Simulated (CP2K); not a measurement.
**C3H6S (propylene sulfide): a chain of runs**

Wanted: a series of 8 runs (SVWN5/def2-TZVP, USVWN5/def2-TZVP) of C3H6S. The setting varied is the cutoff. 

The calculation is run with CP2K 2026.2.

6 further runs of the same task are left out: 3 that didn't finish, 3 set aside as unsound or not needed.

### 1 Starting point

C3H6S: 10 atoms, total charge 0, spin state singlet. SMILES: `CC1CS1`. Geometry: relaxed at GFN2-xTB.

Bond lengths: C1–C2 1.503 Å, C2–C3 1.481 Å, C2–S4 1.810 Å, C3–S4 1.803 Å, C1–H5 1.088 Å, C1–H6 1.087 Å, C1–H7 1.090 Å, C2–H8 1.086 Å, C3–H9 1.082 Å, C3–H10 1.082 Å. Some angles: C1–C2–C3 120.3°, C1–C2–S4 117.7°, C3–C2–S4 65.5°, C2–C3–S4 66.1°, C2–S4–C3 48.4°, C1–C2–H8 114.6°, C3–C2–H8 116.8°, S4–C2–H8 112.8°, C2–C1–H5 110.5°, C2–C1–H6 110.5°.

### 2 Energy and forces at SVWN5/def2-TZVP (run 1)

qs.inp reads:

```
&GLOBAL
   PROJECT qs
   RUN_TYPE ENERGY_FORCE
   PRINT_LEVEL MEDIUM
&END GLOBAL

&FORCE_EVAL
   METHOD QS
   &DFT
      BASIS_SET_FILE_NAME ./def2_tzvp.basis
      POTENTIAL_FILE_NAME POTENTIAL
      &QS
         METHOD GAPW
         EPS_DEFAULT 1.0E-10
      &END QS
      &MGRID
         CUTOFF 200
         REL_CUTOFF 50
         NGRIDS 4
      &END MGRID
      &POISSON
         PERIODIC NONE
         POISSON_SOLVER MULTIPOLE
      &END POISSON
      &SCF
         SCF_GUESS ATOMIC
         EPS_SCF 1.0E-06
         MAX_SCF 150
         ADDED_MOS 10
         &DIAGONALIZATION
            ALGORITHM STANDARD
         &END DIAGONALIZATION
         &MIXING
            METHOD BROYDEN_MIXING
            ALPHA 0.3
            NBUFFER 8
         &END MIXING
      &END SCF
      &XC
         &XC_FUNCTIONAL
            &LDA_X
            &END LDA_X
            &LDA_C_VWN
            &END LDA_C_VWN
         &END XC_FUNCTIONAL
      &END XC
      &PRINT
         &MOMENTS
            PERIODIC F
            REFERENCE COM
            MAX_MOMENT 1
         &END MOMENTS
         &MO ON
            ENERGIES T
            OCCUPATION_NUMBERS T
            NDIGITS 6
            &EACH
               QS_SCF 0
            &END EACH
            ADD_LAST NUMERIC
         &END MO
         &HIRSHFELD OFF
         &END HIRSHFELD
      &END PRINT
   &END DFT
   &SUBSYS
      &CELL
         ABC 10.5 10.6 9.8
         PERIODIC NONE
      &END CELL
      &COORD
         C     -0.775410     0.978790     0.158240
         C      0.093320    -0.031470    -0.537560
         C      0.913920    -0.980220     0.250300
         S     -0.485860    -1.746050    -0.588320
         H     -1.602790     1.276420    -0.482680
         H     -1.180270     0.563150     1.077750
         H     -0.188100     1.864830     0.398700
         H      0.504280     0.301920    -1.485520
         H      0.834070    -0.953100     1.329100
         H      1.886840    -1.274280    -0.120020
      &END COORD
      &TOPOLOGY
         &CENTER_COORDINATES
         &END CENTER_COORDINATES
      &END TOPOLOGY
      &KIND C
         BASIS_SET def2-TZVP
         POTENTIAL ALL
      &END KIND
      &KIND S
         BASIS_SET def2-TZVP
         POTENTIAL ALL
      &END KIND
      &KIND H
         BASIS_SET def2-TZVP
         POTENTIAL ALL
      &END KIND
   &END SUBSYS
   &PRINT
      &FORCES ON
      &END FORCES
   &END PRINT
&END FORCE_EVAL
```

Run with:

```
$ OMP_NUM_THREADS=2 cp2k.psmp -i qs.inp -o qs.out
```

Log:

```text
CP2K| version string:                                       CP2K version 2026.2
[...]
 GLOBAL| Method name                                                        CP2K
[...]
 GLOBAL| Run type                                                   ENERGY_FORCE
[...]
 DFT| Spin restricted Kohn-Sham (RKS) calculation                            RKS
 DFT| Multiplicity                                                             1
[...]
 DFT| Charge                                                                   0
[...]
 FUNCTIONAL| LDA_X:
[...]
 FUNCTIONAL| LDA_C_VWN:
[...]
 QS| Method:                                                                GAPW
[...]
 QS| Density cutoff [a.u.]:                                                100.0
[...]
 QS| Relative density cutoff [a.u.]:                                        25.0
[...]
                             - Atoms:                                         10
[...]
                             - Spherical basis functions:                    166
[...]
 Number of electrons:                                                         40
[...]
     1 NoMix/Diag. 0.30E+00    0.2     0.25217757      -514.3418401692 -5.14E+02
[...]
    38 Broy./Diag. 0.30E+00    0.3     0.00000083      -513.6823317526  8.56E-07
  *** SCF run converged in    38 steps ***
[...]
  Overlap energy of the core charge distribution:               0.00000619725087
  Self energy of the core charge distribution:               -267.74457573921001
  Core Hamiltonian energy:                                   -247.10639754524675
  Hartree energy:                                              79.07213229768735
  Exchange-correlation energy:                                -11.55335008684174
[...]
  Dipole moment [Debye]
    X=  0.1009146E+01 Y=  0.1659027E+01 Z=  0.5267860E+00  Total=      2.0120269
  Decoupling Energy:                                               0.0000162049
 ENERGY| Total FORCE_EVAL ( QS ) energy [hartree]           -513.682333038942602
[...]
```

It took 12 s on 2 threads of Arm Neoverse V2, shared host; peak memory 0.68 GiB.

### 3 The doublet cation: energy and forces at USVWN5/def2-TZVP (run 2)

job.inp reads:

```
&GLOBAL
 PROJECT job
 RUN_TYPE ENERGY_FORCE
 PRINT_LEVEL MEDIUM
&END GLOBAL

&FORCE_EVAL
 METHOD QS
 &DFT
  BASIS_SET_FILE_NAME ./def2_tzvp.basis
  POTENTIAL_FILE_NAME POTENTIAL
  CHARGE 1
  MULTIPLICITY 2
  UKS T
  &QS
   METHOD GAPW
   EPS_DEFAULT 1.0E-10
  &END QS
  &MGRID
   CUTOFF 200
   REL_CUTOFF 50
   NGRIDS 4
  &END MGRID
  &POISSON
   PERIODIC NONE
   POISSON_SOLVER MULTIPOLE
  &END POISSON
  &SCF
   SCF_GUESS ATOMIC
   EPS_SCF 1.0E-06
   MAX_SCF 50
   &OT
    MINIMIZER DIIS
    PRECONDITIONER FULL_SINGLE_INVERSE
   &END OT
   &OUTER_SCF
    EPS_SCF 1.0E-06
    MAX_SCF 10
   &END OUTER_SCF
  &END SCF
  &XC
   &XC_FUNCTIONAL
    &LDA_X
    &END LDA_X
    &LDA_C_VWN
    &END LDA_C_VWN
   &END XC_FUNCTIONAL
  &END XC
  &PRINT
   &MOMENTS
    PERIODIC F
    REFERENCE COM
    MAX_MOMENT 1
   &END MOMENTS
   &MO_CUBES
    NLUMO 5
    NHOMO -1
    WRITE_CUBE F
   &END MO_CUBES
   &HIRSHFELD OFF
   &END HIRSHFELD
  &END PRINT
 &END DFT
 &SUBSYS
  &CELL
   ABC 10.5 10.6 9.8
   PERIODIC NONE
  &END CELL
  &COORD
   C     -0.775410     0.978790     0.158240
   C      0.093320    -0.031470    -0.537560
   C      0.913920    -0.980220     0.250300
   S     -0.485860    -1.746050    -0.588320
   H     -1.602790     1.276420    -0.482680
   H     -1.180270     0.563150     1.077750
   H     -0.188100     1.864830     0.398700
   H      0.504280     0.301920    -1.485520
   H      0.834070    -0.953100     1.329100
   H      1.886840    -1.274280    -0.120020
  &END COORD
  &TOPOLOGY
   &CENTER_COORDINATES
   &END CENTER_COORDINATES
  &END TOPOLOGY
  &KIND C
   BASIS_SET def2-TZVP
   POTENTIAL ALL
  &END KIND
  &KIND S
   BASIS_SET def2-TZVP
   POTENTIAL ALL
  &END KIND
  &KIND H
   BASIS_SET def2-TZVP
   POTENTIAL ALL
  &END KIND
 &END SUBSYS
 &PRINT
  &FORCES ON
  &END FORCES
 &END PRINT
&END FORCE_EVAL
```

Run with:

```
$ OMP_NUM_THREADS=2 cp2k.psmp -i job.inp -o job.out
```

Log:

```text
CP2K| version string:                                       CP2K version 2026.2
 CP2K| Input file name                                                   job.inp

[... 491 lines left out ...]
  Decoupling Energy:                                               0.0910445360
[... 259 lines left out ...]
  Decoupling Energy:                                               0.0846356401
[... 259 lines left out ...]
  Decoupling Energy:                                               0.0897003297
[... 259 lines left out ...]
  Decoupling Energy:                                               0.0904023315
[... 259 lines left out ...]
  Decoupling Energy:                                               0.0913982747
[... 246 lines left out ...]
  outer SCF loop FAILED to converge after   11 iterations or  550 steps
[... 1 line left out ...]
 *******************************************************************************
 *   ___                                                                       *
 *  /   \                                                                      *
 * [ABORT]                                                                     *
 *  \___/     SCF run NOT converged. To continue the calculation regardless,   *
 *    |             please set the keyword IGNORE_CONVERGENCE_FAILURE.         *
 *  O/|                                                                        *
 * /| |                                                                        *
 * / \                                                            qs_scf.F:702 *
 *******************************************************************************

 ===== Routine Calling Stack =====

            4 scf_env_do_scf
            3 qs_energies
            2 qs_forces
            1 CP2K

Program received signal SIGABRT: Process abort signal.
```

It took 3.7 min on 2 threads of Arm Neoverse V2, shared host; peak memory 0.47 GiB.

No converged result was reached.

Runs 3 to 4 aren't shown in full; the table further down has their settings and results.

### 4 Energy and gradient at SVWN5/def2-TZVP (run 5)

calc.inp reads:

```
&GLOBAL
  PROJECT calc
  RUN_TYPE ENERGY_FORCE
  PRINT_LEVEL MEDIUM
&END GLOBAL

&FORCE_EVAL
  METHOD Quickstep
  &DFT
    BASIS_SET_FILE_NAME ./def2_tzvp.basis
    POTENTIAL_FILE_NAME POTENTIAL
    &QS
      METHOD GAPW
      EPS_DEFAULT 1.0E-10
    &END QS
    &MGRID
      CUTOFF 400
      REL_CUTOFF 50
      NGRIDS 4
    &END MGRID
    # no periodic images
    &POISSON
      PERIODIC NONE
      POISSON_SOLVER MULTIPOLE
    &END POISSON
    &SCF
      SCF_GUESS ATOMIC
      EPS_SCF 1.0E-06
      MAX_SCF 150
      ADDED_MOS 10
      &DIAGONALIZATION
        ALGORITHM STANDARD
      &END DIAGONALIZATION
      &MIXING
        METHOD BROYDEN_MIXING
        ALPHA 0.3
        NBUFFER 8
      &END MIXING
    &END SCF
    # functional
    &XC
      &XC_FUNCTIONAL
        &LDA_X
        &END LDA_X
        &LDA_C_VWN
        &END LDA_C_VWN
      &END XC_FUNCTIONAL
    &END XC
    &PRINT
      &MOMENTS
        PERIODIC F
        REFERENCE COM
        MAX_MOMENT 1
      &END MOMENTS
      &MO ON
        ENERGIES T
        OCCUPATION_NUMBERS T
        NDIGITS 6
        &EACH
          QS_SCF 0
        &END EACH
        ADD_LAST NUMERIC
      &END MO
      &HIRSHFELD OFF
      &END HIRSHFELD
    &END PRINT
  &END DFT
  &SUBSYS
    # box in angstrom
    &CELL
      ABC 10.5 10.6 9.8
      PERIODIC NONE
    &END CELL
    &COORD
      C     -0.775410     0.978790     0.158240
      C      0.093320    -0.031470    -0.537560
      C      0.913920    -0.980220     0.250300
      S     -0.485860    -1.746050    -0.588320
      H     -1.602790     1.276420    -0.482680
      H     -1.180270     0.563150     1.077750
      H     -0.188100     1.864830     0.398700
      H      0.504280     0.301920    -1.485520
      H      0.834070    -0.953100     1.329100
      H      1.886840    -1.274280    -0.120020
    &END COORD
    &TOPOLOGY
      &CENTER_COORDINATES
      &END CENTER_COORDINATES
    &END TOPOLOGY
    &KIND C
      BASIS_SET def2-TZVP
      POTENTIAL ALL
    &END KIND
    &KIND S
      BASIS_SET def2-TZVP
      POTENTIAL ALL
    &END KIND
    &KIND H
      BASIS_SET def2-TZVP
      POTENTIAL ALL
    &END KIND
  &END SUBSYS
  &PRINT
    &FORCES ON
    &END FORCES
  &END PRINT
&END FORCE_EVAL
```

Run with:

```
$ OMP_NUM_THREADS=2 cp2k.psmp -i calc.inp > calc.out 2>&1
```

Log:

```text
CP2K| version string:                                       CP2K version 2026.2
[...]
 GLOBAL| Method name                                                        CP2K
[...]
 GLOBAL| Run type                                                   ENERGY_FORCE
[...]
 DFT| Spin restricted Kohn-Sham (RKS) calculation                            RKS
 DFT| Multiplicity                                                             1
[...]
 DFT| Charge                                                                   0
[...]
 FUNCTIONAL| LDA_X:
[...]
 FUNCTIONAL| LDA_C_VWN:
[...]
 QS| Method:                                                                GAPW
[...]
 QS| Density cutoff [a.u.]:                                                200.0
[...]
 QS| Relative density cutoff [a.u.]:                                        25.0
[...]
                             - Atoms:                                         10
[...]
                             - Spherical basis functions:                    166
[...]
 Number of electrons:                                                         40
[...]
     1 NoMix/Diag. 0.30E+00    0.4     0.25217798      -514.3413854211 -5.14E+02
[...]
    38 Broy./Diag. 0.30E+00    0.7     0.00000083      -513.6818826552  8.53E-07
  *** SCF run converged in    38 steps ***
[...]
  Overlap energy of the core charge distribution:               0.00000619725087
  Self energy of the core charge distribution:               -267.74457573921001
  Core Hamiltonian energy:                                   -247.10649882984100
  Hartree energy:                                              79.07235184281711
  Exchange-correlation energy:                                -11.55327480626164
[...]
  Dipole moment [Debye]
    X=  0.1009122E+01 Y=  0.1658957E+01 Z=  0.5268347E+00  Total=      2.0119692
  Decoupling Energy:                                               0.0000162019
 ENERGY| Total FORCE_EVAL ( QS ) energy [hartree]           -513.681883939512090
[...]
```

Wall time 28 s (2 threads of Arm Neoverse V2, shared host); peak memory 1.5 GiB.

Runs 6 to 7 aren't shown in full; the table further down has their settings and results.

### 5 The doublet cation: energy and forces at USVWN5/def2-TZVP (run 8)

mol.inp reads:

```
&global
 project_name mol
 run_type ENERGY_FORCE
 print_level MEDIUM
&end global

&force_eval
 method QS
 &dft
  basis_set_file_name ./def2_tzvp.basis
  potential_file_name POTENTIAL
  charge 1
  multiplicity 2
  lsd T
  ! Quickstep
  &qs
   method GAPW
   eps_default 1.0E-10
  &end qs
  &mgrid
   cutoff 550
   rel_cutoff 50
   ngrids 4
  &end mgrid
  ! cluster boundary conditions
  &poisson
   periodic NONE
   poisson_solver MULTIPOLE
  &end poisson
  &scf
   scf_guess ATOMIC
   eps_scf 1.0E-06
   max_scf 50
   &ot ON
    minimizer DIIS
    preconditioner FULL_SINGLE_INVERSE
   &end ot
   &outer_scf
    eps_scf 1.0E-06
    max_scf 10
   &end outer_scf
  &end scf
  &xc
   &xc_functional
    &lda_x
    &end lda_x
    &lda_c_vwn
    &end lda_c_vwn
   &end xc_functional
  &end xc
  ! extra output
  &print
   &moments
    periodic F
    reference COM
    max_moment 1
   &end moments
   &mo_cubes
    nlumo 5
    nhomo -1
    write_cube F
   &end mo_cubes
   &hirshfeld OFF
   &end hirshfeld
  &end print
 &end dft
 ! atoms, cell and kinds
 &subsys
  ! vacuum box
  &cell
   abc [angstrom] 10.5 10.6 9.8
   periodic NONE
  &end cell
  &coord
   C     -0.775410     0.978790     0.158240
   C      0.093320    -0.031470    -0.537560
   C      0.913920    -0.980220     0.250300
   S     -0.485860    -1.746050    -0.588320
   H     -1.602790     1.276420    -0.482680
   H     -1.180270     0.563150     1.077750
   H     -0.188100     1.864830     0.398700
   H      0.504280     0.301920    -1.485520
   H      0.834070    -0.953100     1.329100
   H      1.886840    -1.274280    -0.120020
  &end coord
  &topology
   &center_coordinates
   &end center_coordinates
  &end topology
  &kind C
   basis_set def2-TZVP
   potential ALL
  &end kind
  &kind S
   basis_set def2-TZVP
   potential ALL
  &end kind
  &kind H
   basis_set def2-TZVP
   potential ALL
  &end kind
 &end subsys
 ! extra output
 &print
  &forces ON
  &end forces
 &end print
&end force_eval
```

Run with:

```
$ OMP_NUM_THREADS=2 cp2k.psmp -i mol.inp -o mol.out
```

Log:

```text
CP2K| version string:                                       CP2K version 2026.2
 CP2K| Input file name                                                   mol.inp

[... 491 lines left out ...]
  Decoupling Energy:                                               0.0948946441
[... 259 lines left out ...]
  Decoupling Energy:                                               0.0875170200
[... 259 lines left out ...]
  Decoupling Energy:                                               0.0855195342
[... 259 lines left out ...]
  Decoupling Energy:                                               0.0888378482
[... 259 lines left out ...]
  Decoupling Energy:                                               0.0903861327
[... 246 lines left out ...]
  outer SCF loop FAILED to converge after   11 iterations or  550 steps
[... 1 line left out ...]
 *******************************************************************************
 *   ___                                                                       *
 *  /   \                                                                      *
 * [ABORT]                                                                     *
 *  \___/     SCF run NOT converged. To continue the calculation regardless,   *
 *    |             please set the keyword IGNORE_CONVERGENCE_FAILURE.         *
 *  O/|                                                                        *
 * /| |                                                                        *
 * / \                                                            qs_scf.F:702 *
 *******************************************************************************

 ===== Routine Calling Stack =====

            4 scf_env_do_scf
            3 qs_energies
            2 qs_forces
            1 CP2K

Program received signal SIGABRT: Process abort signal.
```

Wall time 12 min (2 threads of Arm Neoverse V2, shared host); peak memory 1.4 GiB.

The iterations ended before the threshold was met.

### 6 The series

```csv
run,level,cutoff,iteration cap,partner,energy (Eh),wall time
1,SVWN5/def2-TZVP,200,150,base,-513.682333,12 s
2,USVWN5/def2-TZVP,200,50,cation,not converged,3.7 min
3,SVWN5/def2-TZVP,280,150,base,-513.681892,15 s
4,USVWN5/def2-TZVP,280,50,cation,not converged,4.5 min
5,SVWN5/def2-TZVP,400,150,base,-513.681884,28 s
6,USVWN5/def2-TZVP,400,50,cation,not converged,8.2 min
7,SVWN5/def2-TZVP,550,150,base,-513.681884,43 s
8,USVWN5/def2-TZVP,550,50,cation,not converged,12 min
```

Convergence of the total energy of singlet C3H6S with the cutoff, against the last point:

```csv
cutoff,from the last (mEh),wall time
200 Ry,-0.449,12 s
280 Ry,-0.008,15 s
400 Ry,+0.000,28 s
550 Ry,+0.000,43 s
```

Convergence of the dipole moment of singlet C3H6S with the cutoff, against the last point:

```csv
cutoff,from the last (D),wall time
200 Ry,+0.0001,12 s
280 Ry,+0.0000,15 s
400 Ry,+0.0000,28 s
550 Ry,+0.0000,43 s
```

### 7 Summary of results

| quantity | value |
| --- | --- |
| run 7, SVWN5/def2-TZVP: total energy | -513.68188 Eh |
| run 7, SVWN5/def2-TZVP: dipole moment | 2.01 D |
| run 7, SVWN5/def2-TZVP: HOMO energy | -5.32 eV |
| run 7, SVWN5/def2-TZVP: LUMO energy | -0.86 eV |
| run 7, SVWN5/def2-TZVP: HOMO–LUMO gap | 4.46 eV |
| run 7, SVWN5/def2-TZVP: largest force on an atom | 0.898 eV/Å |

For the total energy of singlet C3H6S to stay within 0.1 mEh of the last point, 280 Ry is the first point of the series from which all later ones do (15 s against 43 s). Over the runs the total energy spans 0.012 eV. All runs together took 30 min, the longest 12 min. 4 of the 8 runs did not end normally.
